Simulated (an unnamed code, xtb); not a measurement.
One start relaxed at several levels (xtb for GFN2-xTB, else the unnamed code in def2-TZVP; correlated levels with the program's default frozen cores; the unnamed code runs unrestricted): SiH3, start shape: trigonal planar.

```xyz
4

Si     0.0000     0.0000     0.0000
H     -0.0787     1.0972    -1.0071
H     -1.1871    -0.3261     0.8418
H      1.2658    -0.7711     0.1653
```
Charge 0, spin multiplicity 2.

The start has about D3h symmetry, which a relaxation tends to keep; saddle points are then followed down their imaginary modes, and whether a run stops on one can hang on numerical noise. Bonds are judged by distance (1.2 times the sum of covalent radii, 1.32 for bridging hydrogen, 1.5 where pieces are held stiffly; atoms across a flat four-ring of two O, N, S or halogen bridges, and doubly bridged s-block atoms, are not joined).

The multiplicity alone is fixed; the levels may sit in different spatial states.

```csv
level,first stationary point,lowering from it (kcal/mol),final structure,point group,Si–H bonds (Å),lowest mode (cm⁻¹),"rough cost (core-s, shared machine)"
GFN2-xTB,"first-order saddle, 410i cm⁻¹",0.9,"same bonds, pyramidal, angles summing to 346°",C3v,1.449,492,-
HF,"first-order saddle, 989i cm⁻¹",8.4,"same bonds, pyramidal, angles summing to 332°",C3v,1.476,885,7
r2SCAN,"first-order saddle, 638i cm⁻¹",4.0,"same bonds, pyramidal, angles summing to 334°",C3v,1.484,715,30
MP2,"first-order saddle, 785i cm⁻¹",5.8,"same bonds, pyramidal, angles summing to 334°",C3v,1.477,800,20
CCSD(T),"first-order saddle, 763i cm⁻¹",5.3,"same bonds, pyramidal, angles summing to 334°",C3v,1.482,773,100
```

GFN2-xTB: This xTB method has no spin polarisation; the multiplicity only sets the occupations.
HF: At the end point <S²> = 0.75.
r2SCAN: At the end point <S²> = 0.76.
MP2, CCSD(T): At the end point <S²> of the reference = 0.75.
